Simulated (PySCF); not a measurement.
Several orderings of computed values.

Species are written as SMILES; each is one conformer at its optimised geometry, gas phase (atoms past krypton carry core potentials, spin–orbit coupling is left out); the electronic structure was computed with PySCF and density fitting.

Dipoles, sizes and rotational constants follow the conformer. The torsions of the flexible species, by atom-mapped SMILES:
- `[CH3:1][CH2:2][CH2:3][NH:4]/[N:5]=[CH:6]/[C:7]([F:8])([F:9])[F:10]`: C1–C2–C3–N4 179°, C2–C3–N4–N5 -79°, C3–N4–N5–C6 167°, N5–C6–C7–F8 -115°
- `[CH3:1][C@@H:2]([CH2:3][CH2:4][F:5])[S:6](=[O:7])(=[O:8])[OH:9]`: C1–C2–C3–C4 -161°, C2–C3–C4–F5 58°, C1–C2–S6–O7 173°, H–O9–S6–C2 107°
- `[N:1]#[C:2][c:3]1[cH:4][cH:5][cH:6][cH:7][c:8]1[OH:9]`: H–O9–C8–C7 180°
- `[N:1]#[C:2][c:3]1[cH:4][cH:5][c:6]([NH2:7])[cH:8][cH:9]1`: H–N7–C6–C5 166°, H–N7–C6–C5 16°

The conformers of `O=C1CCSC1` aren't listed.

Question: Rank by HOMO–LUMO gap, highest first (CAM-B3LYP/def2-SVPD at PBE0-D3(BJ)/def2-SVP geometries).
A. `CCCN/N=C/C(F)(F)F`
B. `c1ccc2ocnc2c1`
C. `[F][V]([F])([F])=[S]`
D. `c1cc2ccoc2cn1`
E. `C[C@@H](CCF)S(=O)(=O)O`

Answer: E (11.06 eV), A (8.66 eV), B (8.30 eV), D (8.16 eV), C (7.28 eV).

Question: Rank by lowest singlet excitation, lowest first (TDDFT CAM-B3LYP/def2-SVPD at PBE0-D3(BJ)/def2-SVP geometries).
A. `N#Cc1ccccc1O`
B. `C[C@@H](CCF)S(=O)(=O)O`
C. `F[Te]F`
D. `[F][V]([F])([F])=[S]`

Answer: C (2.19 eV), D (2.49 eV), A (4.78 eV), B (8.14 eV).

Question: Rank by dipole moment, lowest first (CAM-B3LYP/def2-SVPD at PBE0-D3(BJ)/def2-SVP geometries).
A. `C1=CC=C2OC=NC2=C1`
B. `N#Cc1ccccc1O`
C. `[Te](F)F`
D. `c1c(ccc(N)c1)C#N`

Answer: A (1.38 D), C (3.17 D), B (3.61 D), D (7.05 D).

Question: Give the two extremes of that set in atomic units.

Answer: `c1ccc2ocnc2c1`: 0.54 au; `N#Cc1ccc(N)cc1`: 2.77 au.

Question: Rank by vertical ionisation energy, lowest first (ΔSCF CAM-B3LYP/def2-SVPD at PBE0-D3(BJ)/def2-SVP geometries).
A. `F[Te]F`
B. `CCCN/N=C/C(F)(F)F`
C. `N#Cc1ccc(N)cc1`
D. `C[C@@H](CCF)S(=O)(=O)O`
E. `C1=CC2=C(C=N1)OC=C2`

Answer: C (8.33 eV), B (8.90 eV), E (9.10 eV), A (9.59 eV), D (11.27 eV).

Question: Rank by HOMO energy, lowest first (CAM-B3LYP/def2-SVPD at PBE0-D3(BJ)/def2-SVP geometries).
A. `N#Cc1ccccc1O`
B. `[F][V]([F])([F])=[S]`
C. `F[Te]F`
D. `O=C1CCSC1`
E. `N#Cc1ccc(N)cc1`

Answer: B (-10.47 eV), A (-8.46 eV), C (-8.26 eV), D (-8.12 eV), E (-7.67 eV).

Question: Rank by lowest triplet excitation (Tamm–Dancoff), lowest first (TDA CAM-B3LYP/def2-SVPD at PBE0-D3(BJ)/def2-SVP geometries).
A. `F[Te]F`
B. `CCCN/N=C/C(F)(F)F`
C. `[F][V]([F])([F])=[S]`
D. `c1c2ccncc2oc1`
E. `O=C1CCSC1`

Answer: A (1.45 eV), C (1.91 eV), B (3.48 eV), D (3.72 eV), E (3.85 eV).

Question: Give the two extremes of that set in kJ/mol.

Answer: `F[Te]F`: 140 kJ/mol; `O=C1CCSC1`: 371 kJ/mol.

Cost: 9 timed runs behind this (TDDFT CAM-B3LYP/def2-SVPD; inputs of 3 to 19 atoms) needed 12 s to 11 min of wall time each (median 2.2 min), on one thread of various AMD EPYC, Arm Neoverse and Intel Xeon processors (where recorded). Some hosts were shared with other jobs.
